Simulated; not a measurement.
Spinel ZnGa₂O₄ was calculated with r²SCAN-D4 (plane waves, PAW).

Run with plane-wave cutoff 560 eV, 8×8×8 k mesh, Fermi–Dirac smearing 0.01 eV, scalar-relativistic PAW data made under PBE.

Shape and atoms are relaxed at each volume.

Pressure at four volumes; x = ln(V/10.225 Å³). One pressure is withheld.

| V (Å³/atom) | x | P (GPa) |
|---|---|---|
| 9.816 | -0.0408 | 9.03 |
| 10.225 | 0.0000 | 0.00 |
| 10.430 | 0.0199 | -3.82 |
| 10.634 | 0.0392 | ? |

Problem. Pass a parabola P(x) through the three rows shown, estimate the bulk modulus and its pressure derivative near zero pressure, and predict the withheld pressure.

Solution. Slopes between the rows: (0.00 − (9.03))/(0.0000 − (-0.0408)) = -221.32 and (-3.82 − (0.00))/(0.0199 − (0.0000)) = -191.96 GPa. Their difference over the span 0.0607 is c = 29.36/0.0607 = 483.7 GPa, so P(x) = 9.03 + (-221.32)(x − (-0.0408)) + 483.7 (x − (-0.0408))(x − (0.0000)). At the middle row B = −dP/dx = −[-221.32 + 483.7 × 0.0408] = 201.6 GPa, and B′ = dB/dP = 2c/B = 4.8. At x = 0.0392 the parabola gives -7.16 GPa; the run gives -7.24 GPa. The Birch–Murnaghan fit to the energies at all volumes has B0 = 202 GPa and B′ = 4.5.

Note: the bulk modulus comes from volumes at which shape and atoms were relaxed.
